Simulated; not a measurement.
Results of r²SCAN (PAW) for cubic perovskite KNbO₃ (cubic high-temperature phase).

Settings: plane-wave cutoff 560 eV, 8×8×8 k mesh, Fermi–Dirac smearing 0.01 eV, no spin polarisation, scalar-relativistic PAW data made under PBE.

Computed points:

```json
[
 {"V (Å³/atom)": "11.998", "E − E_lowest (meV/atom)": "31.32"},
 {"V (Å³/atom)": "12.253", "E − E_lowest (meV/atom)": "13.40"},
 {"V (Å³/atom)": "12.509", "E − E_lowest (meV/atom)": "3.23"},
 {"V (Å³/atom)": "12.764", "E − E_lowest (meV/atom)": "0.00"},
 {"V (Å³/atom)": "13.019", "E − E_lowest (meV/atom)": "3.00"},
 {"V (Å³/atom)": "13.274", "E − E_lowest (meV/atom)": "11.56"},
 {"V (Å³/atom)": "13.530", "E − E_lowest (meV/atom)": "25.16"}
]
```

Problem. Fit the third-order Birch–Murnaghan equation and give B0 and B′.

Solution. V0 = 12.764 Å³/atom, B0 = 195 GPa, B′ = 4.4 (fit to the energies at full precision).

Note: the relaxation could not lower the start's symmetry, so the cell can be a saddle point above a distorted one.

Computing time: very roughly 100 core-seconds.

The program is a first-principles code.
